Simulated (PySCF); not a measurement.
MF₂ across the third period

Level: r2SCAN, basis family def2-TZVP, no relativity.

Each entry is the lowest minimum that a search over a few typed start shapes (and spin states, where more than one is plausible) found, or that minimum re-optimised at the stated level; isomers with ligand–ligand bonds, or fragments after loss of a ligand pair, can lie lower. Open shells are unrestricted; no spin–orbit coupling; PySCF with density fitting.

```csv
molecule,2S+1,point group,mean bond to the central atom (Å),gap (eV),lowest ω (cm⁻¹),dipole (D),atomisation (kJ/mol)
MgF₂,1,D∞h,1.749,6.74,148,0.00,1027
AlF₂,2,C2v,1.649,–,227,1.78,1137
SiF₂,?,?,?,?,?,?,?
SF₂,1,C2v,1.602,3.38,343,1.00,737
```

Question: Fill in the row of SiF₂.

Answer: 2S+1: 1; point group: C2v; mean bond to the central atom (Å): 1.604; gap (eV): 4.45; lowest ω (cm⁻¹): 337; dipole (D): 0.97; atomisation (kJ/mol): 1226.

The bond shortens at every step; the largest change, -0.100 Å, falls between MgF₂ and AlF₂ among the members listed.

The shape changes along the series: D∞h for MgF₂; C2v for AlF₂ and SiF₂ and SF₂.

Left out of the table are members whose search was unfinished or whose lowest solution was spin-contaminated, unstable, very soft or bonded differently.

Timing: 4 timed runs behind this (inputs of 3 atoms) took 8.4 to 28 s of wall time each, on 2 to 4 threads of Arm Neoverse V1 or Arm Neoverse V2 (where recorded). Some hosts were shared, so the times are rough.
